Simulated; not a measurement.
# K₃Sb (P6₃/mmc, No. 194)

Computed with LDA (PAW).

Run with plane-wave cutoff 500 eV, 12×12×4 k mesh (along the axes of the cell as run), gaussian smearing 0.02 eV, scalar-relativistic PAW data made under PBE.

Cell: relaxed at this level.

For K₃Sb (P6₃/mmc, No. 194), the equilibrium volume per atom comes out as 39.08 Å³/atom and the lattice constant a is 5.884 Å. The lattice parameter c comes out as 10.426 Å and the band gap is 0.43 eV (on the SCF k mesh).

Note: the volume lies 7 % below that of the published cell.

Spin–orbit coupling is not included; with these elements it can move the gap by several tenths of an eV or more.

Computed values are for the static lattice.
